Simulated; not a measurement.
Born–Oppenheimer molecular dynamics of CH2O2 + CH3Cl (10 atoms, charge 0, multiplicity 1). It starts from a relaxed structure.

The calculation used RKS r2SCANh-D4/STO-3G.

* ensemble: NVE (velocity Verlet)
* time step: 0.5 fs
* steps asked: 554
* starting velocities drawn for: 100 K
* seed: 737204

First frame:

```xyz
10
Properties=species:S:1:pos:R:3
C 0.118 0.300 -1.897
Cl -1.705 0.442 -1.756
H 0.337 -0.520 -2.594
H 0.523 0.093 -0.880
H 0.497 1.251 -2.297
O -0.199 -0.452 2.874
C -0.132 -0.231 1.492
O 0.939 -0.232 0.846
H 0.786 -0.590 3.117
H -1.164 -0.062 1.095
```

(1) What does the run give?

(2) What happens to the structure?

(3) How do temperature and energy run in time?

## Answers

(1) All steps were run.

```yaml
steps_done: 554
time_covered: 277 fs
mean_temperature_over_the_second_half: 51 K
spread_of_the_potential_energy_over_the_second_half: 1.5 meV per atom
mean_potential_energy_of_the_second_half_above_the_start: 5.1 meV per atom
```

The conserved energy stayed within 0.029 meV per atom of its start (net change 0.015 meV per atom), so the integration is sound. Over the second half the temperature averaged 0.51 of the 100 K drawn at the start: a run that starts near a minimum puts about half its kinetic energy into the potential. A run of 0.28 ps of so small a system gives no equilibrium averages. Limits of this set-up: minimal basis.

(2) The same pairs are bonded in the first frame and the last. Pairs count as bonded within 1.25 times the sum of covalent radii (0.12 Å more for H–H). Another seed would give other details.

(3) 
| time (fs) | T (K) | potential energy less start (eV) | conserved less start (meV/atom) |
| --- | --- | --- | --- |
| 0 | 100 | 0.000 | 0.00 |
| 23.5 | 61 | 0.041 | 0.02 |
| 47 | 68 | 0.034 | 0.01 |
| 70.5 | 61 | 0.040 | 0.01 |
| 94 | 46 | 0.056 | 0.02 |
| 117.5 | 70 | 0.031 | 0.01 |
| 141 | 47 | 0.055 | 0.01 |
| 164.5 | 53 | 0.049 | 0.01 |
| 188 | 41 | 0.061 | 0.01 |
| 211.5 | 44 | 0.058 | 0.02 |
| 235 | 54 | 0.047 | 0.01 |
| 258.5 | 47 | 0.055 | 0.02 |

Run time: 26 min on 1 thread of Arm Neoverse V1, on a shared host, peak memory 0.12 GiB.
